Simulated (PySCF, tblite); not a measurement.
# CH2O2: protonation, NMR shifts

Wanted: protonation, NMR shifts for CH2O2 (`O=CO`).

Programs: tblite 0.8.0 and PySCF 2.14.0, with routines of our own; each step states its level. All values are computed. Atoms count from 0.

### Step 1. The starting structure

5 atoms, charge 0, multiplicity 1; geometry from: start built from the parent or by distance geometry.

### Step 2. Relaxing the molecule with GFN2-xTB

What the job is given:

```
{"job": {"kind": "relax", "xc": "GFN2-xTB", "basis": "xTB"}, "charge": 0, "multiplicity": 1}
O     -0.731200     1.149600     0.013600
C     -0.480700    -0.064600    -0.021800
O      0.889800    -0.496000    -0.007400
H     -1.280400    -0.787400    -0.025300
H      1.619600     0.204100     0.006500
```

Launch:

```sh
OMP_NUM_THREADS=1 python redox_run.py task.json out
```

This one command runs all jobs of the session in turn.

Standard output:

```text
step      E/eV     max force
  0    -306.48883    5.124
  1    -306.68553    5.124
  2    -306.87656    1.524
  3    -306.93623    1.064
  4    -307.01424    0.610
  5    -307.02132    0.298
  6    -307.02395    0.156
  7    -307.02482    0.115
  8    -307.02542    0.066
  9    -307.02563    0.054
 10    -307.02589    0.067
 11    -307.02613    0.062
 12    -307.02625    0.027
 13    -307.02627    0.006
```

Hardware: 1 thread of Arm Neoverse V1, shared host.

The steps of the relaxation:

```csv
step,energy from step 0 (eV),largest force (eV/Å)
0,0.0000,5.1244
1,-0.1967,5.1236
2,-0.3877,1.5236
3,-0.4474,1.0643
4,-0.5254,0.6097
5,-0.5325,0.2978
6,-0.5351,0.1558
7,-0.5360,0.1153
8,-0.5366,0.0661
9,-0.5368,0.0540
10,-0.5371,0.0670
11,-0.5373,0.0617
12,-0.5374,0.0275
13,-0.5374,0.0058
```

Distances of close pairs at the start and the end, largest changes first:

```csv
bond,before (Å),after (Å),change (Å)
C1–O2,1.437,1.322,-0.115
O0–C1,1.240,1.193,-0.048
O2–H4,1.011,0.973,-0.039
C1–H3,1.078,1.100,+0.023
```

The next job starts from the end point, and lists it.

### Step 3. Harmonic vibrations with GFN2-xTB

What the job is given:

```
{"job": {"kind": "ir", "xc": "GFN2-xTB", "basis": "xTB"}, "charge": 0, "multiplicity": 1}
O     -0.683868     1.156746     0.010068
C     -0.417409    -0.005635    -0.009484
O      0.802699    -0.514964    -0.011544
H     -1.156776    -0.820506    -0.028620
H      1.472598     0.190064     0.005209
```

Standard output:

```text
mode    cm-1     km/mol
  1     597.8     59.90
  2     700.3    239.16
  3     967.1      0.18
  4    1123.6    208.98
  5    1206.1     71.20
  6    1350.2     45.74
  7    1810.6    510.34
  8    2865.7     80.07
  9    3411.9     26.73
ZPE 83.938  H(298)-E 94.812  G(298)-E 20.724 kJ/mol  S 248.49 J/(mol K)
```

Which atoms move in the most intense modes:

```csv
cm⁻¹,km/mol,atoms
598,59.9,"O0 34 %, C1 23 %, H4 22 %, O2 19 %"
700,239.2,"H4 71 %, O2 13 %, C1 12 %"
1124,209.0,"O2 44 %, H4 32 %"
1206,71.2,"C1 45 %, H4 36 %, O2 16 %"
1350,45.7,H3 83 %
1811,510.3,"C1 59 %, O0 38 %"
2866,80.1,H3 93 %
3412,26.7,H4 94 %
```

### Step 4. Relaxing the molecule at PBE0-D3(BJ)/def2-SVP

What the job is given:

```
{"job": {"xc": "PBE0", "basis": "def2-SVP", "d3": "d3bj", "grid": 1, "kind": "geom"}, "charge": 0, "multiplicity": 1}
O     -0.683868     1.156746     0.010068
C     -0.417409    -0.005635    -0.009484
O      0.802699    -0.514964    -0.011544
H     -1.156776    -0.820506    -0.028620
H      1.472598     0.190064     0.005209
```

Standard output:

```text
step   0  E = -189.41679655  max force = 0.010763
step   1  E = -189.41729794  max force = 0.001440
step   2  E = -189.41730609  max force = 0.000185
optimisation converged
```

It took 2.1 s on 1 thread of Arm Neoverse V1, shared host.

Relaxation path:

```csv
step,energy from step 0 (eV),largest force component (eV/Å)
0,0.0000,0.5535
1,-0.0136,0.0740
2,-0.0139,0.0095
```

Close pairs (by a distance rule), those that changed most:

```csv
bond,before (Å),after (Å),change (Å)
C1–H3,1.100,1.110,+0.010
C1–O2,1.322,1.332,+0.010
O0–C1,1.193,1.196,+0.003
O2–H4,0.973,0.972,-0.001
```

The final coordinates are the input of the step that follows.

```csv
at the end point,value
point group (found at 0.08 Å tolerance),Cs
"rotational constants (GHz, main isotopes)","77.870, 12.220, 10.562"
dipole moment (D),1.50
```

### Step 5. Harmonic vibrations (CH₂O₂): PBE0-D3(BJ)/def2-SVP

What the job is given:

```
{"job": {"xc": "PBE0", "basis": "def2-SVP", "d3": "d3bj", "grid": 2, "kind": "hessian"}, "charge": 0, "multiplicity": 1}
O     -0.691524     1.141339     0.009501
C     -0.410855    -0.021032    -0.009581
O      0.828073    -0.509771    -0.012286
H     -1.143506    -0.855245    -0.027594
H      1.433291     0.250159     0.004598
```

Standard output:

```text
coarse grid: 4504 points
cycle   1  E = -189.2375548072  dE =  5.121e-01  |g| = 8.611e-01  |ddm| = 2.297e+00
cycle   2  E = -188.9229001678  dE =  3.147e-01  |g| = 1.541e+00  |ddm| = 1.710e+00
cycle   3  E = -189.3668746372  dE = -4.440e-01  |g| = 2.653e-01  |ddm| = 1.240e+00
cycle   4  E = -189.3796614467  dE = -1.279e-02  |g| = 6.743e-02  |ddm| = 2.150e-01
cycle   5  E = -189.3804809582  dE = -8.195e-04  |g| = 1.157e-02  |ddm| = 4.751e-02
cycle   6  E = -189.3805103255  dE = -2.937e-05  |g| = 2.889e-03  |ddm| = 1.128e-02
cycle   7  E = -189.3805120041  dE = -1.679e-06  |g| = 5.689e-04  |ddm| = 2.598e-03
final grid: 44368 points
cycle   8  E = -189.4172942283  dE = -2.276e-06  |g| = 9.102e-03  |ddm| = 1.401e-02
cycle   9  E = -189.4172628506  dE =  3.138e-05  |g| = 1.581e-02  |ddm| = 1.581e-02
cycle  10  E = -189.4173087905  dE = -4.594e-05  |g| = 1.877e-03  |ddm| = 1.079e-02
cycle  11  E = -189.4173094610  dE = -6.705e-07  |g| = 7.389e-05  |ddm| = 1.247e-03
cycle  12  E = -189.4173094621  dE = -1.093e-09  |g| = 1.673e-05  |ddm| = 7.544e-05
cycle  13  E = -189.4173094622  dE = -6.133e-11  |g| = 5.604e-06  |ddm| = 2.215e-05
converged SCF energy = -189.4173094622

mode    cm-1
  1     644.1
  2     714.2
  3    1067.4
  4    1178.4
  5    1331.1
  6    1412.1
  7    1907.8
  8    3070.6
  9    3783.3
ZPE 90.372  H(298)-E 101.098  G(298)-E 27.178 kJ/mol  S 247.93 J/(mol K)
```

It took 10 s on 1 thread of Arm Neoverse V1, shared host; peak memory 0.66 GiB.

Zero-point energy 90.37 kJ/mol (xTB gave 83.94).

### Step 6. Single point (CH₂O₂): wB97X-D3(BJ)/def2-TZVP

Geometry: PBE0-D3(BJ)/def2-SVP.

What the job is given:

```
{"job": {"kind": "sp", "xc": "wB97X", "basis": "def2-TZVP", "d3": "d3bj", "grid": 2}, "charge": 0, "multiplicity": 1}
O     -0.691524     1.141339     0.009501
C     -0.410855    -0.021032    -0.009581
O      0.828073    -0.509771    -0.012286
H     -1.143506    -0.855245    -0.027594
H      1.433291     0.250159     0.004598
```

Standard output:

```text
coarse grid: 4504 points
cycle   1  E = -189.7252035444  dE =  5.357e-01  |g| = 9.051e-01  |ddm| = 1.671e+00
cycle   2  E = -189.6593012783  dE =  6.590e-02  |g| = 1.162e+00  |ddm| = 9.553e-01
cycle   3  E = -189.8791519221  dE = -2.199e-01  |g| = 1.180e-01  |ddm| = 5.401e-01
cycle   4  E = -189.8810846613  dE = -1.933e-03  |g| = 5.425e-02  |ddm| = 6.901e-02
cycle   5  E = -189.8815860926  dE = -5.014e-04  |g| = 7.391e-03  |ddm| = 2.839e-02
cycle   6  E = -189.8816049597  dE = -1.887e-05  |g| = 1.782e-03  |ddm| = 8.511e-03
cycle   7  E = -189.8816070218  dE = -2.062e-06  |g| = 4.460e-04  |ddm| = 3.422e-03
final grid: 44368 points
cycle   8  E = -189.8831369431  dE = -2.207e-05  |g| = 4.612e-03  |ddm| = 1.777e-02
cycle   9  E = -189.8831359982  dE =  9.450e-07  |g| = 5.165e-03  |ddm| = 3.737e-03
cycle  10  E = -189.8831400961  dE = -4.098e-06  |g| = 4.839e-04  |ddm| = 2.259e-03
cycle  11  E = -189.8831401291  dE = -3.297e-08  |g| = 2.979e-04  |ddm| = 3.159e-04
cycle  12  E = -189.8831401447  dE = -1.560e-08  |g| = 3.093e-05  |ddm| = 1.623e-04
cycle  13  E = -189.8831401453  dE = -6.263e-10  |g| = 1.196e-05  |ddm| = 5.638e-05
converged SCF energy = -189.8831401453
```

Wall time 2.4 s (1 thread of Arm Neoverse V1, shared host).

Orbitals, density, ELF and potential are computed afterwards from the orbital file.

Frontier orbitals at wB97X/def2-TZVP, with the share of their density that lies nearest to each atom:

```csv
orbital,energy (eV),lies on
HOMO,-11.12,O0 73 %; O2 11 %; H3 10 %
LUMO,2.31,C1 44 %; O0 28 %; H3 15 %
```

ELF in a plane through or near 5 of the atoms.

Ten even steps from '0' (0.00) to '9' (1.00):
```
0000000000000000000000000000
0000000000000000000000000000
0000000000000000000000000000
0000000000001222221000000000
0000000000024677765320000000
0000000000036788887641000000
0000000000015883598752000000
0000003553101571488641000000
0000026788510378775310000000
0000026899964433342000000000
0000003688746811598741000000
0000000257443747999997200000
0000000258877626999998200000
0000000257887403999996100000
0000000024554100488851000000
0000000001221000023200000000
0000000000000000000000000000
0000000000000000000000000000
0000000000000000000000000000
0000000000000000000000000000
```
The map spans 8.1 Å across and 7.6 Å up, centred on the molecule. Atoms in the plane (x, y in Å): O0 (0.6, 1.2), C1 (0.4, 0.0), O2 (-0.8, -0.6), H3 (1.2, -0.8), H4 (-1.4, 0.2).

log10 of the density (e/Å³) in the same plane.

Values, 10 rows by 14 columns:
```
-4.0 -4.0 -4.0 -4.0 -4.0 -4.0 -4.0 -4.0 -4.0 -4.0 -4.0 -4.0 -4.0 -4.0
-4.0 -4.0 -4.0 -4.0 -4.0 -3.6 -2.9 -2.4 -2.4 -2.7 -3.3 -4.0 -4.0 -4.0
-4.0 -4.0 -4.0 -3.9 -3.2 -2.3 -1.5 -0.7 -0.6 -1.1 -1.9 -2.9 -4.0 -4.0
-4.0 -4.0 -3.6 -2.7 -2.2 -1.7 -0.8  0.6  0.9 -0.1 -1.3 -2.4 -3.6 -4.0
-4.0 -3.9 -2.8 -1.7 -0.8 -0.7 -0.7  0.4  0.5 -0.3 -1.4 -2.5 -3.6 -4.0
-4.0 -3.8 -2.6 -1.4 -0.2  0.6  0.6  0.9  0.3 -0.3 -1.3 -2.4 -3.4 -4.0
-4.0 -4.0 -2.9 -1.8 -0.6  0.5  0.5 -0.4 -0.1 -0.1 -1.2 -2.2 -3.3 -4.0
-4.0 -4.0 -3.6 -2.6 -1.7 -1.2 -1.3 -1.8 -1.6 -1.6 -2.1 -2.9 -3.7 -4.0
-4.0 -4.0 -4.0 -3.7 -3.0 -2.7 -2.7 -3.0 -3.0 -3.0 -3.3 -3.8 -4.0 -4.0
-4.0 -4.0 -4.0 -4.0 -4.0 -4.0 -4.0 -4.0 -4.0 -4.0 -4.0 -4.0 -4.0 -4.0
```
The map spans 8.1 Å across and 7.6 Å up, centred on the molecule. Atoms in the plane (x, y in Å): O0 (0.6, 1.2), C1 (0.4, 0.0), O2 (-0.8, -0.6), H3 (1.2, -0.8), H4 (-1.4, 0.2).

On the surface of density 0.002 e/bohr³ the electrostatic potential runs from -1.48 V near O0 to 2.85 V near H4.

### Step 7. Relaxing the molecule with GFN2-xTB

This step treats CH3O2+, `OC=[OH+]`.

What the job is given:

```
{"job": {"kind": "relax", "xc": "GFN2-xTB", "basis": "xTB"}, "charge": 1, "multiplicity": 1}
O     -0.675300     1.135200     0.004200
C     -0.421600    -0.012400    -0.032600
O      0.845500    -0.517400    -0.009100
H     -1.146000    -0.840600    -0.048200
H      1.430100     0.246300     0.015900
H     -1.050700     2.061700     0.093500
```

Standard output:

```text
step      E/eV     max force
  0    -306.68576    7.039
  1    -306.78789    7.041
  2    -307.13349    1.601
  3    -307.19120    1.338
  4    -307.27852    2.183
  5    -307.23643    4.330
  6    -307.44627    1.439
  7    -307.51358    1.138
  8    -307.56541    3.235
  9    -307.69462    0.875
 10    -307.73240    0.690
 11    -307.78620    0.480
 12    -307.79819    0.446
 13    -307.81176    0.276
 14    -307.81534    0.220
 15    -307.81773    0.191
 16    -307.81917    0.144
 17    -307.82037    0.129
 18    -307.82111    0.100
 19    -307.82163    0.062
 20    -307.82197    0.071
 21    -307.82214    0.058
 22    -307.82218    0.021
 23    -307.82219    0.005
```

Step by step: (the energy doesn't fall at every step)

```csv
step,energy from step 0 (eV),largest force (eV/Å)
0,0.0000,7.0388
1,-0.1021,7.0414
2,-0.4477,1.6005
3,-0.5054,1.3380
4,-0.5928,2.1827
5,-0.5507,4.3299
6,-0.7605,1.4386
7,-0.8278,1.1377
8,-0.8796,3.2345
9,-1.0089,0.8752
10,-1.0466,0.6899
11,-1.1004,0.4797
12,-1.1124,0.4459
13,-1.1260,0.2765
14,-1.1296,0.2200
15,-1.1320,0.1907
16,-1.1334,0.1436
17,-1.1346,0.1291
18,-1.1353,0.1001
19,-1.1359,0.0623
20,-1.1362,0.0711
21,-1.1364,0.0582
22,-1.1364,0.0214
23,-1.1364,0.0054
```

Close pairs (by a distance rule), those that changed most:

```csv
bond,before (Å),after (Å),change (Å)
C1–O2,1.364,1.247,-0.118
O0–C1,1.176,1.266,+0.090
O0–H5,1.004,0.978,-0.025
O2–H4,0.962,0.987,+0.025
C1–H3,1.100,1.099,-0.002
```

The end geometry stands in the next job.

### Step 8. Infrared spectrum with GFN2-xTB

What the job is given:

```
{"job": {"kind": "ir", "xc": "GFN2-xTB", "basis": "xTB"}, "charge": 1, "multiplicity": 1}
O     -0.462205     1.323510     0.039679
C     -0.343252     0.063966    -0.007027
O      0.769131    -0.498540    -0.023710
H     -1.206899    -0.614925    -0.035667
H      1.576990     0.067878     0.000305
H     -1.351756     1.730971     0.050222
```

Standard output:

```text
mode    cm-1     km/mol
  1     557.5     50.01
  2     682.0    162.46
  3     803.7    301.91
  4    1008.0     51.62
  5    1040.2     98.40
  6    1104.6    245.48
  7    1281.9     15.08
  8    1371.9    167.66
  9    1613.1    573.52
 10    2924.7      9.22
 11    3192.1    209.87
 12    3299.7    274.83
ZPE 112.924  H(298)-E 124.147  G(298)-E 49.267 kJ/mol  S 251.15 J/(mol K)
```

The strongest bands and the atoms that carry them (share of the mass-weighted mode):

```csv
cm⁻¹,km/mol,atoms
682,162.5,H5 87 %
804,301.9,"H4 59 %, C1 20 %, O2 13 %"
1040,98.4,"H5 63 %, H4 24 %"
1105,245.5,"H4 44 %, O2 25 %, H5 19 %, O0 10 %"
1372,167.7,"C1 43 %, O0 30 %, O2 15 %"
1613,573.5,"C1 69 %, O2 21 %"
3192,209.9,H4 94 %
3300,274.8,H5 94 %
```

### Step 9. Optimising the geometry at PBE0-D3(BJ)/def2-SVP

This step treats CH₃O₂+, `OC=[OH+]`.

The job, as its differences from that of step 8:

```diff
@@ -1,2 +1,2 @@
-{"job": {"kind": "ir", "xc": "GFN2-xTB", "basis": "xTB"}, "charge": 1, "multiplicity": 1}
+{"job": {"xc": "PBE0", "basis": "def2-SVP", "d3": "d3bj", "grid": 1, "kind": "geom"}, "charge": 1, "multiplicity": 1}
 O     -0.462205     1.323510     0.039679
```

Standard output:

```text
step   0  E = -189.71642560  max force = 0.016764
step   1  E = -189.70993222  max force = 0.036339
step   2  E = -189.71584044  max force = 0.013289
step   3  E = -189.71702268  max force = 0.008149
step   4  E = -189.71740426  max force = 0.003226
step   5  E = -189.71742623  max force = 0.001037
step   6  E = -189.71742714  max force = 0.000192
optimisation converged
```

Wall time 5.5 s (1 thread of Arm Neoverse V1, shared host).

The steps of the relaxation: (the energy doesn't fall at every step)

```csv
step,energy from step 0 (eV),largest force component (eV/Å)
0,0.0000,0.8620
1,0.1767,1.8686
2,0.0159,0.6833
3,-0.0162,0.4190
4,-0.0266,0.1659
5,-0.0272,0.0533
6,-0.0273,0.0099
```

Distances of close pairs at the start and the end, largest changes first:

```csv
bond,before (Å),after (Å),change (Å)
C1–O2,1.247,1.256,+0.010
O2–H4,0.987,0.982,-0.005
C1–H3,1.099,1.102,+0.003
O0–C1,1.266,1.265,-0.001
O0–H5,0.978,0.977,-0.001
```

The end geometry stands in the next job.

```csv
at the end point,value
point group (found at 0.08 Å tolerance),Cs
"rotational constants (GHz, main isotopes)","70.247, 11.703, 10.031"
```

### Step 10. Harmonic vibrations (CH3O2+, OC=[OH+]): PBE0-D3(BJ)/def2-SVP

What the job is given:

```
{"job": {"xc": "PBE0", "basis": "def2-SVP", "d3": "d3bj", "grid": 2, "kind": "hessian"}, "charge": 1, "multiplicity": 1}
O     -0.167860    -0.091732     0.919983
C     -0.406762     0.401524    -0.220007
O      0.510876     0.924212    -0.900664
H     -1.410659     0.402076    -0.674721
H      1.397546     0.913893    -0.478499
H     -0.940703    -0.476674     1.378013
```

Standard output:

```text
coarse grid: 5120 points
cycle   1  E = -189.5915046019  dE =  8.947e-01  |g| = 6.827e-01  |ddm| = 2.389e+00
cycle   2  E = -189.4932452068  dE =  9.826e-02  |g| = 1.014e+00  |ddm| = 1.029e+00
cycle   3  E = -189.6820654282  dE = -1.888e-01  |g| = 5.299e-02  |ddm| = 6.427e-01
cycle   4  E = -189.6823814491  dE = -3.160e-04  |g| = 3.266e-02  |ddm| = 4.674e-02
cycle   5  E = -189.6825631256  dE = -1.817e-04  |g| = 1.015e-02  |ddm| = 2.619e-02
cycle   6  E = -189.6825824023  dE = -1.928e-05  |g| = 8.557e-04  |ddm| = 6.692e-03
cycle   7  E = -189.6825825571  dE = -1.548e-07  |g| = 2.419e-04  |ddm| = 8.927e-04
final grid: 49744 points
cycle   8  E = -189.7174351843  dE = -9.630e-06  |g| = 7.014e-03  |ddm| = 1.320e-02
cycle   9  E = -189.7174246119  dE =  1.057e-05  |g| = 1.032e-02  |ddm| = 1.028e-02
cycle  10  E = -189.7174440837  dE = -1.947e-05  |g| = 1.432e-04  |ddm| = 6.184e-03
cycle  11  E = -189.7174440859  dE = -2.220e-09  |g| = 1.067e-04  |ddm| = 1.665e-04
cycle  12  E = -189.7174440879  dE = -2.008e-09  |g| = 3.712e-05  |ddm| = 8.623e-05
cycle  13  E = -189.7174440882  dE = -2.527e-10  |g| = 7.555e-06  |ddm| = 2.851e-05
cycle  14  E = -189.7174440882  dE = -1.063e-11  |g| = 8.443e-07  |ddm| = 5.716e-06
converged SCF energy = -189.7174440882

mode    cm-1
  1     612.3
  2     669.0
  3     796.8
  4    1098.3
  5    1140.8
  6    1184.5
  7    1379.2
  8    1489.4
  9    1780.5
 10    3202.2
 11    3659.1
 12    3727.4
ZPE 124.050  H(298)-E 135.114  G(298)-E 60.431 kJ/mol  S 250.49 J/(mol K)
```

It took 15 s on 1 thread of Arm Neoverse V1, shared host; peak memory 0.82 GiB.

Zero-point energy 124.05 kJ/mol (xTB gave 112.92).

(Continued in part 2 of 4.)
